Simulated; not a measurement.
C4H7NS (`CC1(S)CC=N1`), 13 atoms. Total charge 0; spin multiplicity 1. All runs use 4 threads of an Intel Xeon 6975P-C on a shared host. Correlated methods freeze the cores.

Question: How many basis functions does each run have, and how long does it take? RKS ωB97X-V/def2-TZVPP energy; RKS ωB97M-V/def2-SVP energy; RHF-CCSD(T)/def2-SVP energy; direct RPA on PBE orbitals/def2-TZVPP energy; RKS PBE0-D4/def2-QZVPP energy; RHF-MP2/def2-QZVPP energy; RHF-CCSD(T)/def2-TZVPP energy; RKS PBE0-D4/def2-SVP energy; RKS PBE-QIDH (frozen core)/def2-TZVPP energy; RKS PBE0-D4/def2-TZVP frequencies; RKS B97M-V/def2-TZVPP energy; RKS PBE0-D4/def2-TZVP relaxation (7 steps). (An estimate is asked.)

Answer: The calculation gave: Other jobs shared the machine, so times are rough.

```csv
level,job,functions,wall time,peak host memory (GiB)
RKS PBE0-D4/def2-SVP,energy,123,0.75 s,0.57
RKS ωB97M-V/def2-SVP,energy,123,2.1 s,0.57
RHF-CCSD(T)/def2-SVP,energy,123,3.5 s,0.8
direct RPA on PBE orbitals/def2-TZVPP,energy,295,4 s,0.93
RKS ωB97X-V/def2-TZVPP,energy,295,4.8 s,1.1
RKS B97M-V/def2-TZVPP,energy,295,5 s,0.56
RKS PBE-QIDH (frozen core)/def2-TZVPP,energy,295,5.5 s,0.99
RKS PBE0-D4/def2-QZVPP,energy,565,6.5 s,2.4
RKS PBE0-D4/def2-TZVP,relaxation (7 steps),234,19 s,0.74
RHF-MP2/def2-QZVPP,energy,565,23 s,5
RKS PBE0-D4/def2-TZVP,frequencies,234,2.3 min,0.8
RHF-CCSD(T)/def2-TZVPP,energy,295,2.5 min,4
```
